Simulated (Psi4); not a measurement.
# M06-L/def2-TZVP run of BNH6 (SMILES [BH3-][NH3+])

What is the energy change on altering one bond length of BNH6 at M06-L/def2-TZVP? 

The results are computed with Psi4 1.11.

1 further run of the same task is left out (set aside as unsound or not needed).

**1. The molecule**

BNH6: 8 atoms, total charge 0, spin state singlet. SMILES: `[BH3-][NH3+]`. The coordinates come from a PBE0-D4/def2-TZVP relaxation.

Bond lengths: B1–N2 1.639 Å, B1–H3 1.212 Å, B1–H4 1.212 Å, B1–H5 1.212 Å, N2–H6 1.015 Å, N2–H7 1.015 Å, N2–H8 1.015 Å. Some angles: B1–N2–H6 110.9°, B1–N2–H7 110.9°, B1–N2–H8 110.9°, N2–B1–H3 105.3°, N2–B1–H4 105.3°, N2–B1–H5 105.3°, H6–N2–H7 108.0°, H6–N2–H8 108.0°, H7–N2–H8 108.0°, H3–B1–H4 113.3°.

**2. Energy and forces at M06-L/def2-TZVP**

Contents of bh6n.json:

```json
{
 "schema_name": "qcschema_input",
 "schema_version": 1,
 "molecule": {
  "schema_name": "qcschema_molecule",
  "schema_version": 2,
  "symbols": ["B", "N", "H", "H", "H", "H", "H", "H"],
  "geometry": [-0.36150461, 0.47394331, -1.46529364, 0.39022844, -0.48206913, 1.38271261, -0.14777658, -1.37647651, -2.79868439, -2.51824903, 1.22775506, -1.29861979, 1.14215047, 2.12896545, -1.96229161, 0.26607344, 0.95809115, 2.64315993, 2.18565724, -1.15518958, 1.42731014, -0.78234662, -1.88311208, 1.96626003],
  "molecular_charge": 0,
  "molecular_multiplicity": 1,
  "fix_symmetry": "c1",
  "fix_com": true,
  "fix_orientation": true
 },
 "driver": "gradient",
 "model": {
  "method": "m06-l",
  "basis": "def2-TZVP"
 },
 "keywords": {
  "puream": true,
  "e_convergence": 1e-09,
  "d_convergence": 1e-08,
  "scf_type": "pk",
  "dft_radial_points": 99,
  "dft_spherical_points": 590,
  "scf_properties": ["QUADRUPOLE", "MAYER_INDICES", "MULLIKEN_CHARGES"]
 }
}
```

Run with:

```
psi4 --qcschema bh6n.json -n 1 --memory 1600MB
```

stdout:

```text
[...]
  Running in c1 symmetry.
[...]
  Nuclear repulsion =   40.754562780604559
[...]
  Multiplicity = 1
[...]
  Nalpha       = 9
  Nbeta        = 9
[...]
    Number of basis functions: 98
[...]
   @RKS iter   1:   -82.90122754728959   -2.79070e-01   8.29586e-03 DIIS/ADIIS
[...]
   @RKS iter  11:   -83.23517035799830   -9.52127e-13   2.65757e-09 DIIS
[...]
    Orbital Energies [Eh]
    ---------------------
    Doubly Occupied:
       1A    -14.250718     2A     -6.569388     3A     -0.919684
       4A     -0.514975     5A     -0.514946     6A     -0.476253
       7A     -0.325674     8A     -0.245328     9A     -0.245314
[...]
  @RKS Final Energy:   -83.23517035799830
   => Energetics <=
    Nuclear Repulsion Energy =             40.7545627806045587
    One-Electron Energy =                -191.1856953189489445
    Two-Electron Energy =                  80.4301893050885610
    DFT Exchange-Correlation Energy =     -13.2342271247424588
    Empirical Dispersion Energy =           0.0000000000000000
    VV10 Nonlocal Energy =                  0.0000000000000000
    Total Energy =                        -83.2351703579982996
[...]
 Multipole Moments:
 ------------------------------------------------------------------------------------
     Multipole            Electronic (a.u.)      Nuclear  (a.u.)        Total (a.u.)
 ------------------------------------------------------------------------------------
 L = 1.  Multiply by 2.5417464519 to convert [e a0] to [Debye]
 Dipole X            :         -0.5476980            1.0695849            0.5218870
 Dipole Y            :          0.4411718           -1.1047339           -0.6635621
 Dipole Z            :         -0.3527655            2.3296544            1.9768888
 Magnitude           :                                                    2.1495977
 L = 2.  Multiply by 1.3450342976 to convert [e a0^2] to [Debye ang]
 Quadrupole XX       :        -26.6873199           14.8472582          -11.8400617
 Quadrupole XY       :          3.3796663           -3.4269456           -0.0472793
[...]
  -Total Gradient:
     Atom            X                  Y                   Z
    ------   -----------------  -----------------  -----------------
       1        0.001655736602    -0.002064566648     0.006210763260
       2       -0.000215991272     0.000261621957    -0.000675417233
       3        0.000204953039    -0.002510953318    -0.002305722785
       4       -0.003187905001     0.001205725350    -0.000155715830
       5        0.002023618991     0.002489322872    -0.001096204454
       6       -0.000466759019     0.002081843090     0.000038318531
       7        0.001691494674    -0.000302999025    -0.001313210112
       8       -0.001695096957    -0.001121092910    -0.000731772141
[...]
```

The result, in JSON:

```text
{
 "driver": "gradient",
 "model": {
  "method": "m06-l",
  "basis": "def2-TZVP"
 },
 "success": true,
 "return_result": [0.00165573660173364, -0.0020645666478250457, 0.006210763260119125, -0.00021599127181842065, 0.00026162195685176803, -0.0006754172326483288, 0.0002049530392349043, -0.0025109533183871324, -0.002305722785480177, -0.0031879050011029697, 0.0012057253495786693, -0.00015571582980412196, 0.0020236189908392904, 0.0024893228717017823, -0.0010962044544738578, -0.0004667590186072726, 0.002081843089576152, 3.831853091409987e-05, 0.0016914946743291082, -0.0003029990253640702, -0.0013132101117691768, -0.0016950969573881203, -0.0011210929097773825, -0.0007317721406298744],
 "properties": {
  "calcinfo_nbasis": 98,
  "calcinfo_nmo": 98,
  "calcinfo_nalpha": 9,
  "calcinfo_nbeta": 9,
  "calcinfo_natom": 8,
  "nuclear_repulsion_energy": 40.75456278060456,
  "return_energy": -83.2351703579983,
  "return_gradient": [0.00165573660173364, -0.0020645666478250457, 0.006210763260119125, -0.00021599127181842065, 0.00026162195685176803, -0.0006754172326483288, 0.0002049530392349043, -0.0025109533183871324, -0.002305722785480177, -0.0031879050011029697, 0.0012057253495786693, -0.00015571582980412196, 0.0020236189908392904, 0.0024893228717017823, -0.0010962044544738578, -0.0004667590186072726, 0.002081843089576152, 3.831853091409987e-05, 0.0016914946743291082, -0.0003029990253640702, -0.0013132101117691768, -0.0016950969573881203, -0.0011210929097773825, -0.0007317721406298744],
  "scf_one_electron_energy": -191.18569531894894,
  "scf_two_electron_energy": 80.43018930508856,
  "scf_xc_energy": -13.234227124742459,
  "scf_dipole_moment": [0.5218869844927112, -0.6635620670759736, 1.9768888354573453],
  "scf_total_energy": -83.2351703579983,
  "scf_total_gradient": [0.00165573660173364, -0.0020645666478250457, 0.006210763260119125, -0.00021599127181842065, 0.00026162195685176803, -0.0006754172326483288, 0.0002049530392349043, -0.0025109533183871324, -0.002305722785480177, -0.0031879050011029697, 0.0012057253495786693, -0.00015571582980412196, 0.0020236189908392904, 0.0024893228717017823, -0.0010962044544738578, -0.0004667590186072726, 0.002081843089576152, 3.831853091409987e-05, 0.0016914946743291082, -0.0003029990253640702, -0.0013132101117691768, -0.0016950969573881203, -0.0011210929097773825, -0.0007317721406298744],
  "scf_iterations": 11
 }
}
```

It took 45 s on 1 thread of Intel Xeon Platinum 8488C (Sapphire Rapids), shared host; peak memory 0.84 GiB.

**3. The distorted shape, same level**

Contents of calc.inp:

```
memory 1.6 GB

molecule {
  B     -0.247846     0.740367    -0.422624
  N      0.149954     0.234467     1.084476
  H     -0.078200    -0.728400    -1.481000
  H     -1.389146     1.139267    -0.334424
  H      0.547854     1.616167    -0.685624
  H      0.084254     0.996567     1.751476
  H      1.100054    -0.121733     1.108076
  H     -0.470546    -0.506933     1.393276
  symmetry c1
}

set globals {
  basis                def2-TZVP
  reference            rks
  puream               true
  e_convergence        1e-09
  d_convergence        1e-08
  scf_type             pk
  dft_radial_points    99
  dft_spherical_points 590
}

E, wfn = gradient("m06-l", return_wfn=True)
print_variables()
```

Run with:

```
psi4 calc.inp calc.out -n 1
```

calc.out:

```text
[...]
  Running in c1 symmetry.
[...]
  Nuclear repulsion =   39.567705206932295
[...]
  Multiplicity = 1
[...]
  Nalpha       = 9
  Nbeta        = 9
[...]
    Number of basis functions: 98
[...]
   @RKS iter   1:   -82.84256091077819   -3.06945e-01   8.19958e-03 ADIIS/DIIS
[...]
   @RKS iter  12:   -83.17225378430612   -4.97380e-13   2.25273e-09 DIIS
[...]
    Orbital Energies [Eh]
    ---------------------
    Doubly Occupied:
       1A    -14.265631     2A     -6.629772     3A     -0.933811
       4A     -0.528078     5A     -0.527516     6A     -0.485686
       7A     -0.333939     8A     -0.265023     9A     -0.206936
[...]
  @RKS Final Energy:   -83.17225378430612
   => Energetics <=
    Nuclear Repulsion Energy =             39.5677052069322954
    One-Electron Energy =                -188.5374567723644645
    Two-Electron Energy =                  78.9086095039328370
    DFT Exchange-Correlation Energy =     -13.1111117228067844
    Empirical Dispersion Energy =           0.0000000000000000
    VV10 Nonlocal Energy =                  0.0000000000000000
    Total Energy =                        -83.1722537843061218
[...]
 Multipole Moments:
 ------------------------------------------------------------------------------------
     Multipole            Electronic (a.u.)      Nuclear  (a.u.)        Total (a.u.)
 ------------------------------------------------------------------------------------
 L = 1.  Multiply by 2.5417464519 to convert [e a0] to [Debye]
 Dipole X            :          0.3094137            0.1687307            0.4781444
 Dipole Y            :          0.3411582           -0.5429087           -0.2017505
 Dipole Z            :          2.1689622            0.1936194            2.3625816
 Magnitude           :                                                    2.4189083
[...]
  -Total Gradient:
     Atom            X                  Y                   Z
    ------   -----------------  -----------------  -----------------
       1       -0.002426638751     0.030229926435     0.027535586888
       2       -0.000112331288     0.005833502261     0.007475419971
       3        0.005486740586    -0.052679608044    -0.041255934696
       4       -0.005041115486     0.007540095902     0.004182998798
       5        0.002152271461     0.009304982090     0.002884247239
       6        0.000080817000     0.000049877648     0.000443953560
       7        0.001497752556     0.000237281549    -0.000869166575
       8       -0.001622687627    -0.000513819991    -0.000316206845
[...]
```

It took 46 s on 1 thread of Intel Xeon Platinum 8488C (Sapphire Rapids), shared host; peak memory 0.83 GiB.

**4. Results**

At M06-L/def2-TZVP:

```
                                                         quantity         value
                                        first shape: total energy  -83.23517 Eh
                                       first shape: dipole moment        5.46 D
                                         first shape: HOMO energy      -6.68 eV
                                         first shape: LUMO energy      -0.05 eV
                                       first shape: HOMO–LUMO gap       6.63 eV
                            first shape: largest force on an atom    0.347 eV/Å
                                    distorted shape: total energy  -83.17225 Eh
                                   distorted shape: dipole moment        6.15 D
                                     distorted shape: HOMO energy      -5.63 eV
                                     distorted shape: LUMO energy      -0.23 eV
                                   distorted shape: HOMO–LUMO gap       5.40 eV
                        distorted shape: largest force on an atom    3.452 eV/Å
energy change with the B1–H3 bond stretched from 1.212 to 1.818 Å      1.712 eV
```

In words: With the B1–H3 bond stretched from 1.212 to 1.818 Å the energy rises by 1.71 eV (39 kcal/mol). The first shape isn't relaxed at this level, so the change isn't measured from a minimum. The largest force (first shape) is 0.35 eV/Å: the shape isn't a stationary point for this species at this level.
